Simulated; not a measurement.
Pulling on the Al1–H2 bond in AlH (multiplicity 1 held). Energies count from the point at 1.662 Å.


Restricted levels (R-, RO-) in cc, def2 and unpolarised 6-31G sets keep to the state of the molecule at rest. Unrestricted levels (U-) break spin symmetry where that is lower. Active spaces are followed from rest. Full CI gives the lowest state of the spin. Curves can end on different states.

Frozen-core correlation.

Run with an electronic-structure code. Values without a source in brackets are computed.

Energies in kcal/mol.

```json
[
 {"R (Å)": "1.330", "U-HF/cc-pV(D+d)Z": "19.2", "R-CCSDT/cc-pV(D+d)Z": "19.5", "R-CCSDT(Q)/cc-pV(D+d)Z": "19.5", "CASSCF(4,5)/cc-pV(D+d)Z": "21.1", "FIC-MRCISD on CASSCF(4,5)/cc-pV(D+d)Z": "19.3", "FCI/cc-pV(D+d)Z": "19.5"},
 {"R (Å)": "1.496", "U-HF/cc-pV(D+d)Z": "3.3", "R-CCSDT/cc-pV(D+d)Z": "3.6", "R-CCSDT(Q)/cc-pV(D+d)Z": "3.6", "CASSCF(4,5)/cc-pV(D+d)Z": "4.4", "FIC-MRCISD on CASSCF(4,5)/cc-pV(D+d)Z": "3.5", "FCI/cc-pV(D+d)Z": "3.6"},
 {"R (Å)": "1.662", "U-HF/cc-pV(D+d)Z": "0.0", "R-CCSDT/cc-pV(D+d)Z": "0.0", "R-CCSDT(Q)/cc-pV(D+d)Z": "0.0", "CASSCF(4,5)/cc-pV(D+d)Z": "0.0", "FIC-MRCISD on CASSCF(4,5)/cc-pV(D+d)Z": "0.0", "FCI/cc-pV(D+d)Z": "0.0"},
 {"R (Å)": "1.828", "U-HF/cc-pV(D+d)Z": "3.2", "R-CCSDT/cc-pV(D+d)Z": "2.8", "R-CCSDT(Q)/cc-pV(D+d)Z": "2.8", "CASSCF(4,5)/cc-pV(D+d)Z": "2.0", "FIC-MRCISD on CASSCF(4,5)/cc-pV(D+d)Z": "2.9", "FCI/cc-pV(D+d)Z": "2.8"},
 {"R (Å)": "1.994", "U-HF/cc-pV(D+d)Z": "9.8", "R-CCSDT/cc-pV(D+d)Z": "8.9", "R-CCSDT(Q)/cc-pV(D+d)Z": "8.9", "CASSCF(4,5)/cc-pV(D+d)Z": "7.2", "FIC-MRCISD on CASSCF(4,5)/cc-pV(D+d)Z": "9.0", "FCI/cc-pV(D+d)Z": "8.9"},
 {"R (Å)": "2.244", "U-HF/cc-pV(D+d)Z": "22.2", "R-CCSDT/cc-pV(D+d)Z": "20.1", "R-CCSDT(Q)/cc-pV(D+d)Z": "20.1", "CASSCF(4,5)/cc-pV(D+d)Z": "17.5", "FIC-MRCISD on CASSCF(4,5)/cc-pV(D+d)Z": "20.2", "FCI/cc-pV(D+d)Z": "20.1"},
 {"R (Å)": "2.493", "U-HF/cc-pV(D+d)Z": "34.5", "R-CCSDT/cc-pV(D+d)Z": "31.3", "R-CCSDT(Q)/cc-pV(D+d)Z": "31.3", "CASSCF(4,5)/cc-pV(D+d)Z": "28.0", "FIC-MRCISD on CASSCF(4,5)/cc-pV(D+d)Z": "31.5", "FCI/cc-pV(D+d)Z": "31.3"},
 {"R (Å)": "2.909", "U-HF/cc-pV(D+d)Z": "45.1", "R-CCSDT/cc-pV(D+d)Z": "47.1", "R-CCSDT(Q)/cc-pV(D+d)Z": "47.0", "CASSCF(4,5)/cc-pV(D+d)Z": "43.4", "FIC-MRCISD on CASSCF(4,5)/cc-pV(D+d)Z": "47.3", "FCI/cc-pV(D+d)Z": "47.0"},
 {"R (Å)": "3.324", "U-HF/cc-pV(D+d)Z": "49.3", "R-CCSDT/cc-pV(D+d)Z": "57.8", "R-CCSDT(Q)/cc-pV(D+d)Z": "57.7", "CASSCF(4,5)/cc-pV(D+d)Z": "54.5", "FIC-MRCISD on CASSCF(4,5)/cc-pV(D+d)Z": "57.9", "FCI/cc-pV(D+d)Z": "57.7"},
 {"R (Å)": "3.823", "U-HF/cc-pV(D+d)Z": "51.2", "R-CCSDT/cc-pV(D+d)Z": "64.6", "R-CCSDT(Q)/cc-pV(D+d)Z": "64.4", "CASSCF(4,5)/cc-pV(D+d)Z": "62.0", "FIC-MRCISD on CASSCF(4,5)/cc-pV(D+d)Z": "64.5", "FCI/cc-pV(D+d)Z": "64.5"},
 {"R (Å)": "4.488", "U-HF/cc-pV(D+d)Z": "51.9", "R-CCSDT/cc-pV(D+d)Z": "67.8", "R-CCSDT(Q)/cc-pV(D+d)Z": "67.5", "CASSCF(4,5)/cc-pV(D+d)Z": "65.7", "FIC-MRCISD on CASSCF(4,5)/cc-pV(D+d)Z": "67.6", "FCI/cc-pV(D+d)Z": "67.7"},
 {"R (Å)": "5.319", "U-HF/cc-pV(D+d)Z": "52.0", "R-CCSDT/cc-pV(D+d)Z": "68.7", "R-CCSDT(Q)/cc-pV(D+d)Z": "68.2", "CASSCF(4,5)/cc-pV(D+d)Z": "66.7", "FIC-MRCISD on CASSCF(4,5)/cc-pV(D+d)Z": "68.6", "FCI/cc-pV(D+d)Z": "68.6"},
 {"R (Å)": "6.648", "U-HF/cc-pV(D+d)Z": "52.1", "R-CCSDT/cc-pV(D+d)Z": "68.8", "R-CCSDT(Q)/cc-pV(D+d)Z": "68.4", "CASSCF(4,5)/cc-pV(D+d)Z": "66.9", "FIC-MRCISD on CASSCF(4,5)/cc-pV(D+d)Z": "68.8", "FCI/cc-pV(D+d)Z": "68.7"}
]
```

Doubts at one or more of the structures used: a spin-contaminated determinant (U-HF/cc-pV(D+d)Z); a restricted determinant that unrestricted orbitals would lower (R-CCSDT/cc-pV(D+d)Z, R-CCSDT(Q)/cc-pV(D+d)Z); T1 above 0.05 (R-CCSDT/cc-pV(D+d)Z, R-CCSDT(Q)/cc-pV(D+d)Z); other coupled-cluster roots lie near (R-CCSDT/cc-pV(D+d)Z, R-CCSDT(Q)/cc-pV(D+d)Z).
